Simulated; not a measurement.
**How the smallest direct gap on the k points sampled of rock-salt RbCl moves with the method**

No measured value is used here.

| level (code) | value (eV) |
|---|---|
| LDA+SOC | 4.49 |
| PBEsol+SOC | 4.79 |
| B3LYP (VWN-RPA form) | 6.55 |
| Hartree–Fock | 13.12 |
| G0W0@PBE0 | 8.71 |

Computed values are for a static lattice. Levels without +SOC have no spin–orbit coupling; where heavier elements are present it shifts gaps, mostly down, and can invert bands.  G0W0@PBE0: GW on a hybrid start was not checked against another program. Values are at the measured cell. Cutoffs and k meshes differ between the levels. The program's density-functional and Hartree–Fock values are scalar-relativistic unless marked +SOC, with PAW data made under PBE.

The program is an electronic-structure code.
